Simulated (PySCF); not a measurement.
# One shape, several levels: C5H12O (2-pentanol)

Wanted: a comparison of 6 runs (BLYP/6-31G*, PBE/6-31G*, SVWN5/6-31G*, TPSS/6-31G*, r2SCAN/6-31G*, CCSD(T)/6-31G*) of C5H12O (2-pentanol). Input form: a Python script.

The calculation is run with PySCF 2.14.0.

1 further run of the same task is left out (set aside as unsound or not needed).

### 1 The molecule

The species is C5H12O (18 atoms), meant as a singlet with charge 0. As SMILES, `CCCC(C)O`. The shape is that of a GFN2-xTB optimisation. This is one conformer, not always the lowest.

Some bond lengths: C1–C2 1.524 Å, C2–C3 1.526 Å, C3–C4 1.534 Å, C4–C5 1.524 Å, C4–O6 1.416 Å, C1–H7 1.087 Å, C1–H8 1.088 Å, C1–H9 1.088 Å, C2–H10 1.093 Å, C2–H11 1.091 Å, C3–H12 1.092 Å, C3–H13 1.095 Å, C4–H14 1.105 Å, C5–H15 1.086 Å, C5–H16 1.087 Å, C5–H17 1.085 Å. Some angles: C1–C2–C3 111.4°, C2–C3–C4 113.6°, C3–C4–C5 112.6°, C3–C4–O6 110.8°, C5–C4–O6 106.6°, C1–C2–H10 109.5°, C1–C2–H11 109.1°, C3–C2–H10 109.2°, C3–C2–H11 109.8°, C2–C1–H7 110.6°.

### 2 A single-point energy at BLYP/6-31G(d) (spherical functions) (run 1)

The input, calc.py:

```python
from pyscf import gto, dft

mol = gto.M(
    atom='''
C   -1.014220   2.323360   0.026950
C   -0.644360   0.927450   0.514470
C    0.395820   0.277740  -0.393610
C    0.879150  -1.090140   0.106360
C   -0.203230  -2.160030   0.024320
O    1.965970  -1.554770  -0.674010
H   -1.751970   2.775410   0.685360
H   -0.137000   2.966370   0.002460
H   -1.431880   2.277390  -0.976320
H   -0.246720   0.990280   1.530420
H   -1.543480   0.310750   0.546460
H   -0.012120   0.159460  -1.399890
H    1.262000   0.944470  -0.465020
H    1.204390  -0.988430   1.157150
H    0.223110  -3.120410   0.300250
H   -0.575300  -2.229230  -0.994170
H   -1.023480  -1.929700   0.696640
H    2.653320  -0.879970  -0.687810
''',
    verbose=3,
    charge=0,
    spin=0,
    basis='6-31g*',
    max_memory=1860,
)

mf = dft.RKS(mol, xc='blyp')
mf.grids.level = 5
mf.conv_tol = 1e-10
mf.kernel()
if not mf.converged:
    mf = mf.newton().run(mf.mo_coeff, mf.mo_occ)

e_final = mf.e_tot
print('E = %.10f Eh' % e_final)
```

Started as:

```bash
$ OMP_NUM_THREADS=1 python calc.py
```

The program printed:

```text
converged SCF energy = -272.811522338796
E = -272.8115223388 Eh
```

It took 27 s on 1 thread of Intel Xeon 6975P-C (Granite Rapids), shared host; peak memory 0.59 GiB.

### 3 A single-point energy at PBE/6-31G(d) (spherical functions) (run 2)

The input, calc.py:

```python
from pyscf import gto, dft

system = gto.Mole()
system.atom = '''
C       -1.014220       2.323360       0.026950
C       -0.644360       0.927450       0.514470
C        0.395820       0.277740      -0.393610
C        0.879150      -1.090140       0.106360
C       -0.203230      -2.160030       0.024320
O        1.965970      -1.554770      -0.674010
H       -1.751970       2.775410       0.685360
H       -0.137000       2.966370       0.002460
H       -1.431880       2.277390      -0.976320
H       -0.246720       0.990280       1.530420
H       -1.543480       0.310750       0.546460
H       -0.012120       0.159460      -1.399890
H        1.262000       0.944470      -0.465020
H        1.204390      -0.988430       1.157150
H        0.223110      -3.120410       0.300250
H       -0.575300      -2.229230      -0.994170
H       -1.023480      -1.929700       0.696640
H        2.653320      -0.879970      -0.687810
'''
system.basis = '6-31g*'
system.max_memory = 1860
system.verbose = 4
system.charge = 0
system.build()

calc0 = dft.RKS(system)
calc0.xc = 'pbe'
calc0.conv_tol = 1e-10
calc0.grids.level = 5
calc0.kernel()
if not calc0.converged:
    calc0 = calc0.newton().run(calc0.mo_coeff, calc0.mo_occ)

e_tot = calc0.e_tot
print('E = %.10f Eh' % e_tot)
```

Started as:

```bash
$ OMP_NUM_THREADS=1 python calc.py
```

The program printed:

```text
PySCF version 2.14.0

[... 91 lines left out ...]
converged SCF energy = -272.596550488834
E = -272.5965504888 Eh
```

Run time: 28 s. Hardware: 1 thread of Intel Xeon 6975P-C (Granite Rapids), shared host; peak memory 0.59 GiB.

Runs 3 to 5 aren't shown in full; the table further down has their settings and results.

### 4 A single-point energy at CCSD(T)/6-31G(d) (spherical functions) (run 6)

The input, calc.py:

```python
# 2-pentanol
from pyscf import gto, scf, cc

mol = gto.Mole()
mol.atom = '''
C   -1.014220   2.323360   0.026950
C   -0.644360   0.927450   0.514470
C    0.395820   0.277740  -0.393610
C    0.879150  -1.090140   0.106360
C   -0.203230  -2.160030   0.024320
O    1.965970  -1.554770  -0.674010
H   -1.751970   2.775410   0.685360
H   -0.137000   2.966370   0.002460
H   -1.431880   2.277390  -0.976320
H   -0.246720   0.990280   1.530420
H   -1.543480   0.310750   0.546460
H   -0.012120   0.159460  -1.399890
H    1.262000   0.944470  -0.465020
H    1.204390  -0.988430   1.157150
H    0.223110  -3.120410   0.300250
H   -0.575300  -2.229230  -0.994170
H   -1.023480  -1.929700   0.696640
H    2.653320  -0.879970  -0.687810
'''
mol.verbose = 3
mol.basis = '6-31g*'
mol.max_memory = 1860
mol.spin = 0
mol.charge = 0
mol.build()

mf = scf.RHF(mol)
mf.conv_tol = 1e-10
mf.kernel()
if not mf.converged:
    mf = mf.newton().run(mf.mo_coeff, mf.mo_occ)

mycc = cc.CCSD(mf, frozen=6)
mycc.kernel()
e_t = mycc.ccsd_t()
energy = mycc.e_tot + e_t
print('E(%s) = %.9f' % ('CCSD(T)', energy))
```

Started as:

```bash
$ OMP_NUM_THREADS=1 python calc.py
```

The program printed:

```text
converged SCF energy = -271.180412555437
E(CCSD) = -272.0786046159088  E_corr = -0.8981920604712753
CCSD(T) correction = -0.0235485426225599
E(CCSD(T)) = -272.102153159
```

It took 68 s on 1 thread of Intel Xeon 6975P-C (Granite Rapids), shared host; peak memory 1 GiB.

### 5 The series

```tsv
run	level	integration grid	frozen core orbitals	energy (Eh)	dipole moment (D) of the reference	HOMO energy (eV)	LUMO energy (eV)	wall time
1	BLYP/6-31G* (spherical functions)	5	–	-272.811522	1.46	-5.37	1.50	27 s
2	PBE/6-31G* (spherical functions)	5	–	-272.596550	1.48	-5.50	1.51	28 s
3	SVWN5/6-31G* (spherical functions)	5	–	-270.533984	1.53	-5.60	1.28	16 s
4	TPSS/6-31G* (spherical functions)	5	–	-273.009828	1.51	-5.65	1.80	46 s
5	r2SCAN/6-31G* (spherical functions)	5	–	-272.795914	1.56	-5.94	2.10	45 s
6	CCSD(T)/6-31G* (spherical functions)	–	6	-272.102153	1.78	-11.43	6.00	68 s
```

### 6 Outcome

```
                                          quantity          value
                               run 6: total energy  -272.10215 Eh
       run 6: dipole moment (Hartree–Fock density)         1.78 D
        run 6: HOMO energy (Hartree–Fock orbitals)      -11.43 eV
        run 6: LUMO energy (Hartree–Fock orbitals)        6.00 eV
      run 6: HOMO–LUMO gap (Hartree–Fock orbitals)       17.43 eV
run 6: correlation energy (6 core orbitals frozen)     -921.7 mEh
                             run 6: (T) correction     -23.55 mEh
                              run 6: T1 diagnostic          0.008
```

**Reading.** Over runs 1, 2, 3, 4, 5 the dipole moment (its size) runs from 1.46 D (BLYP/6-31G*) to 1.56 D (r2SCAN/6-31G*). Over runs 1, 2, 3, 4, 5 the HOMO–LUMO gap runs from 6.88 eV (BLYP/6-31G*) to 8.04 eV (r2SCAN/6-31G*). Totals of different functionals can't be ranked against each other. All runs together took 3.8 min, the longest 68 s.
